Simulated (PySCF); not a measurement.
Gas-phase reaction: CHF + CHF₃ ⇌ 2 CHF₂

Computed with PySCF (xtb for GFN2) and rigid-rotor harmonic-oscillator thermochemistry at 1 bar. † marks an energy on the PBE0/def2-TZVP geometry and frequencies; other levels use their own. CCSD(T) freezes the core. 6-31G* has spherical d functions here. Open shells (unrestricted): CHF₂ (multiplicity 2); the rest are closed-shell singlets. GFN2 has no spin-polarisation term. B3LYP is the form with VWN-RPA correlation. CHF, CHF₂: computed as isolated molecules; such fragments, hydroxides, amides, oligomers or adducts are transient or little studied in the gas. CCSD(T) isn't extrapolated to the basis-set limit; its ΔH°(298 K) is 60.0 kJ in def2-SVP and 64.1 kJ in def2-TZVPP. The harmonic model lacks anharmonicity and excited electronic states, which grow with temperature; levels with a mode under 35 cm⁻¹ are left out.

ΔH° and ΔS° at 298 K: B3LYP/6-31G* 40 kJ, 29 J/K; B3LYP/def2-TZVP† 32 kJ, 29 J/K; CCSD(T)/def2-TZVPP† 64 kJ, 29 J/K; GFN2-xTB 71 kJ, 31 J/K.

Question: With the heat capacities included, give log10 K (1 bar) at 600, 800, 1000, 1600, 1800 K from B3LYP/6-31G*, B3LYP/def2-TZVP†, CCSD(T)/def2-TZVPP†, GFN2-xTB.

Answer: 
| T (K) | B3LYP/6-31G* | B3LYP/def2-TZVP† | CCSD(T)/def2-TZVPP† | GFN2-xTB |
|---|---|---|---|---|
| 600 | -2.0 | -1.3 | -4.1 | -4.6 |
| 800 | -1.1 | -0.6 | -2.7 | -3.0 |
| 1000 | -0.6 | -0.1 | -1.8 | -2.1 |
| 1600 | 0.2 | 0.5 | -0.6 | -0.7 |
| 1800 | 0.4 | 0.6 | -0.4 | -0.4 |
